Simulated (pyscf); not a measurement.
# Four-centre exchange: `[CH3][N]([CH3])[Ge]([OH])([OH])[OH]` + `[OH2]` → `[CH3][NH][CH3]` + `[OH][Ge]([OH])([OH])[OH]`

Gas phase, singlet surface, charge 0. Bonds broken: N2–Ge4, O17–H18. Bonds formed: N2–H18, Ge4–O17. PySCF, gas phase, ωB97X-D3(BJ)/def2-SVP geometries.

Transition state (Å):

```xyz
19

C      1.2863     0.9965    -0.0567
N      0.4014     0.2848     0.8695
C      0.1773     0.9834     2.1392
Ge    -1.2360    -0.2834     0.0332
O     -1.0484    -0.8828    -1.6175
O     -1.8896     1.3455    -0.2379
O     -2.3404    -1.0355     1.1752
H      2.2754     1.1520     0.4040
H      0.8511     1.9703    -0.3318
H      1.4026     0.3989    -0.9726
H     -0.3020     1.9589     1.9605
H     -0.4909     0.3763     2.7661
H      1.1346     1.1321     2.6646
H     -0.7638    -1.8035    -1.5830
H     -2.7033     1.3438    -0.7536
H     -1.8897    -1.8604     1.4211
O      0.0384    -2.0519     0.7236
H      0.6030    -0.9007     0.9599
H      0.5456    -2.7100     0.2366
```

One imaginary mode, 904i cm⁻¹; descent along it reached the two sides named, in the forms told below.

```tsv
bond	change	reactant side (Å)	saddle	product side
N2–Ge4	breaks	1.838	1.924	2.171
O17–H18	breaks	0.985	1.304	2.7
N2–H18	forms	1.934	1.206	1.020
Ge4–O17	forms	2.9	2.287	1.788
```

Electronic energies relative to the separated reactants (eV):

```tsv
level	barrier	reaction energy	reverse barrier
ωB97X-D3(BJ)/def2-TZVP	0.19	-0.24	0.42
PBE/def2-TZVP	0.10	-0.36	0.46
r²SCAN/def2-TZVP	0.06	-0.35	0.42
B3LYP-D3(BJ)/def2-TZVP	0.18	-0.28	0.46
PBE0-D3(BJ)/def2-TZVP	0.13	-0.28	0.41
M06-2X/def2-TZVP	0.17	-0.32	0.49
ωB97M-D3(BJ)/def2-TZVP	0.20	-0.30	0.50
HF/def2-TZVP	0.99	-0.50	1.49
```

With ωB97M-D3(BJ)/def2-TZVP energies and thermal terms (ideal gas, 1 atm, RRHO with modes under 100 cm⁻¹ raised to 100, one conformer, R ln 2 for chiral ones without a mode under 150 cm⁻¹), in eV:

```json
[
 {"T (K)": "298", "ΔH‡": "0.17", "ΔG‡": "0.68", "ΔH": "-0.28", "ΔG": "-0.33"},
 {"T (K)": "600", "ΔH‡": "0.17", "ΔG‡": "1.20", "ΔH": "-0.31", "ΔG": "-0.37"},
 {"T (K)": "900", "ΔH‡": "0.19", "ΔG‡": "1.72", "ΔH": "-0.31", "ΔG": "-0.39"},
 {"T (K)": "1200", "ΔH‡": "0.22", "ΔG‡": "2.22", "ΔH": "-0.32", "ΔG": "-0.42"}
]
```

On the reactant side the descent ends in a bound adduct, 0.47 eV under the separated species and 0.65 eV under the saddle at ωB97X-D3(BJ)/def2-TZVP. On the product side the descent ends in an adduct with a Ge–N contact (not fully relaxed), 0.64 eV under the separated species and 1.07 eV under the saddle at ωB97X-D3(BJ)/def2-TZVP. What is counted as broken (Ge–N) persists as a longer contact in the product adduct; parting that adduct is a step of its own. H₃C–NH–CH₃ lies 0.34 eV over its isomer H₃C–CH₂–NH₂ (electronic energy, ωB97M-D3(BJ)/def2-TZVP). This is the saddle that the search found; another between the same sides may lie lower. Elements up to Kr have no core potential and no relativistic terms here.
